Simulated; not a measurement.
We consider chalcopyrite ZnSnAs2, described by r²SCAN+rVV10 (plane waves, PAW).

Numerical settings: plane-wave cutoff 560 eV, 8×8×8 k mesh, Fermi–Dirac smearing 0.01 eV, scalar-relativistic PAW data made under PBE.

On both sides of the equilibrium volume: at 24.466 Å³/atom the pressure is 1.38 GPa and the direct gap at Γ 0.471 eV; at 25.464 Å³/atom they are -1.22 GPa and 0.277 eV. The fitted bulk modulus is 64.9 GPa.

Q: Work out the volume deformation potential of this gap and its pressure coefficient, in two ways.

A: a_V = dE_g/d ln V = (0.277 − 0.471)/ln(25.464/24.466) = -4.85 eV. Since dP = −B d ln V, dE_g/dP = −a_V/B = 75 meV/GPa. Straight from the pressures: (0.471 − 0.277)/(1.38 − (-1.22)) = 75 meV/GPa. At this level and over this range the gap at Γ widens under pressure.

Spin–orbit coupling is not included.

Note: the bulk modulus comes from volumes at which shape and atoms were relaxed.

The program is an electronic-structure code.
